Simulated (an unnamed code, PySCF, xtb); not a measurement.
Dimer: CH4 (SMILES C) (first 5 atoms) with C2H6 (SMILES CC); geometry from B3LYP-D3(BJ)/def2-TZVP.
(charge 0, multiplicity 1):
```tsv
atom	x (Å)	y (Å)	z (Å)
C	-0.0275	0.0229	0.1292
H	-0.9849	-0.4955	0.0926
H	0.2673	0.3115	-0.8789
H	-0.1193	0.9120	0.7509
H	0.7267	-0.6383	0.5538
C	-0.3961	-0.6555	3.9321
C	0.4305	0.6268	3.9060
H	0.2008	-1.5054	4.2697
H	-0.7832	-0.8972	2.9407
H	-1.2496	-0.5637	4.6070
H	0.8164	0.8711	4.8978
H	-0.1658	1.4763	3.5663
H	1.2848	0.5349	3.2326
```

Counterpoise-corrected where a basis set is named; no monomer relaxation. Rows marked so take none.

Correlated levels freeze the cores. CBS(a, b) extrapolates the correlation energy as X⁻³ and adds the Hartree–Fock energy of set b. Rows in 6-311+G**, 6-31G* carry no dispersion term and start afresh at each structure (6-31G* with six Cartesian d functions). MP2/6-31G* freezes PySCF's default core.

Codes used: the unnamed code with Gaussian orbitals; PySCF for 6-311+G** rows, 6-31G* rows, the dispersion terms; xtb for the GFN methods. Values without a source in brackets are computed.

```csv
level,interaction energy (kcal/mol)
GFN-FF,-0.65
PBE-D4/def2-TZVPPD,-0.95
BP86/6-31G* (no counterpoise),0.68
B3LYP/6-311+G** (no counterpoise),0.49
CAM-B3LYP-D3(BJ)/def2-TZVPPD,-0.79
B2PLYP/def2-TZVPPD,0.00
MP2/6-31G* (no counterpoise),[?]
"MP2/CBS(aug-cc-pVDZ, aug-cc-pVTZ)",-0.80
"MP2/CBS(aug-cc-pVDZ, aug-cc-pVTZ) + ΔCCSD(T)/aug-cc-pVDZ",-0.83
```

**Question.** Fill in the missing entries.

**Answer.** 
- MP2/6-31G* (no counterpoise), interaction energy (kcal/mol): -0.32
